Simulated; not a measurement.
A run for the program: U-CCSD(T)/cc-pVTZ on O2, 2S+1 = 3, a point of a bond scan (R = 4.817 Å).

Input:
```yaml
crystal:
  periodic: [false, false, false]
  atoms:
    - {symbol: O, position_ang: [-0.00000000, -0.00000000, -0.60212117]}
    - {symbol: O, position_ang: [0.00000000, 0.00000000, 4.21484819]}
basis:
  gaussian:
    orbitals: cc-pVTZ
magnetization: {spin_polarized: true, initial_magnetization: 2}
correlation: {method: ccsd_t, electrons: outside_noble_gas}
scf: {omitted_lower_state_checks: [cluster_reference]}
```

Program output:

```
Functional definition: HF
[...]
these checks for a lower state are left out or cut short: cluster_reference
integrals: 0.04 GiB planned
358 factors; integrals over basis functions are off by at most 2.0e-4 eV
mean field: 0.09 GiB planned
mean field evaluation 1: about -4059.4465 eV, gradient 9.8e0 eV
mean field evaluation 2: about -4059.4473 eV, gradient 9.8e0 eV
mean field evaluation 4: about -4059.9698 eV, gradient 1.2e0 eV
mean field evaluation 8: about -4059.9779 eV, gradient 1.7e-2 eV
mean field evaluation 16: about -4065.7406 eV, gradient 1.2e1 eV
mean field evaluation 32: about -4070.4840 eV, gradient 1.1e-3 eV
mean field evaluation 64: about -4070.4841 eV, gradient 6.6e-5 eV
mean field evaluation 96: about -4059.9779 eV, gradient 4.0e-4 eV
mean field evaluation 128: about -3980.5377 eV, gradient 1.0e2 eV
mean field evaluation 160: about -4059.4465 eV, gradient 9.8e0 eV
mean field evaluation 192: about -4062.5928 eV, gradient 1.3e-6 eV
mean field evaluation 224: about -4062.6119 eV, gradient 1.6e0 eV
mean field evaluation 256: about -4070.4837 eV, gradient 1.7e-1 eV
mean field evaluation 288: about -4070.4841 eV, gradient 2.3e-4 eV
mean field evaluation 320: about -4070.4841 eV, gradient 3.2e-4 eV
mean field evaluation 352: about -4070.4841 eV, gradient 1.5e-4 eV
mean field evaluation 384: about -4070.4839 eV, gradient 1.4e-2 eV
mean field evaluation 416: about -4070.4841 eV, gradient 1.0e-5 eV
mean field evaluation 448: about -4070.4841 eV, gradient 5.8e-4 eV
mean field evaluation 480: about -4070.4841 eV, gradient 3.8e-4 eV
mean field evaluation 512: about -4070.4841 eV, gradient 2.2e-4 eV
mean field evaluation 544: about -4070.4840 eV, gradient 1.2e-2 eV
mean field evaluation 576: about -4070.3510 eV, gradient 7.0e0 eV
mean field evaluation 608: about -4070.4805 eV, gradient 6.9e-1 eV
mean field evaluation 640: about -4070.4835 eV, gradient 5.0e-3 eV
mean field evaluation 672: about -4070.4841 eV, gradient 3.8e-5 eV
mean field evaluation 704: about -4053.8361 eV, gradient 5.1e-2 eV
mean field evaluation 736: about -4070.4839 eV, gradient 7.6e-4 eV
mean field -4070.48406301 eV, -149.5875302424 hartree, gradient 7.1e-11 eV, S^2 3.015456; 30 other end points of the search recorded, 0 dependent functions left out
2 core orbitals not correlated
reference -4070.48406301 eV, -149.5875302424 hartree; 7, 5 occupied and 51, 53 virtual orbitals, 358 factors
second order -7.74495753 eV of doubles, -0.00000000 eV of singles
coupled cluster: 0.14 GiB planned
cycle   1  -8.47373666 eV  change   -7.3e-1 eV  update   4.3e-2
cycle   2  -8.70599960 eV  change   -2.3e-1 eV  update   2.3e-2
cycle   3  -8.75637944 eV  change   -5.0e-2 eV  update   1.8e-2
cycle   4  -8.87438621 eV  change   -1.2e-1 eV  update   1.5e-2
cycle   5  -8.92852055 eV  change   -5.4e-2 eV  update   7.2e-3
cycle   6  -8.94052606 eV  change   -1.2e-2 eV  update   2.5e-3
cycle   7  -8.94340208 eV  change   -2.9e-3 eV  update   8.6e-4
cycle   8  -8.94313578 eV  change    2.7e-4 eV  update   2.1e-4
cycle   9  -8.94318962 eV  change   -5.4e-5 eV  update   6.3e-5
cycle  10  -8.94324351 eV  change   -5.4e-5 eV  update   3.6e-5
cycle  11  -8.94324068 eV  change    2.8e-6 eV  update   1.5e-5
coupled cluster: 0.14 GiB planned
perturbative correction -0.37736009 eV, -0.0138677277 hartree
WARN: the results are in doubt because among natural orbitals the method converges to other amplitudes
Total energy: -4079.80466378 eV, -149.9300560031 hartree
In doubt: among natural orbitals the method converges to other amplitudes
Checks for a lower state left out: cluster_reference
```

The run converged. Its determinant has ⟨S²⟩ = 3.02, a mixture of spin states.

Warnings raised: other amplitudes.

Cost: around 16 core-seconds (rough).
